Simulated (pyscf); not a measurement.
F–SiH₂–F (SMILES F[SiH2]F) + F–F (SMILES FF) → F–SiH(F)–F (SMILES F[SiH](F)F) + HF (SMILES F), a four-centre exchange (singlet surface; H–Si, F–F broken, F–Si, F–H formed). Structures and frequencies: ωB97X-D3(BJ)/def2-SVP in PySCF. Energies in kJ/mol from the separated reactants.

Small-basis levels: PySCF, no dispersion term, spherical d functions. 

In single points MP2/6-31G* puts the saddle at 26.3 kJ/mol and the reaction energy at -674.9 kJ/mol. Should these be trusted to within a few kcal/mol? Compare with ωB97M-D3(BJ)/def2-TZVP.

ωB97M-D3(BJ)/def2-TZVP gives ΔE‡ = 82.6 kJ/mol and ΔE = -683.7 kJ/mol. MP2/6-31G* lies 56.3 kJ/mol under it in the barrier and 8.8 kJ/mol over it in the reaction energy, so the two levels agree to within 12.6 kJ/mol on the reaction energy but not on the barrier, and the MP2 barrier should not be trusted that closely without a further check. ωB97M-D3(BJ)/def2-TZVP has limits of its own. At the saddle there is also a short F–Si contact that neither side keeps. This is the saddle that the search found; another between the same sides may lie lower. The saddle was found on a restricted solution that is unstable towards spin polarisation, so a lower spin-polarised solution exists at this geometry, biradical character is likely and neither barrier is settled.
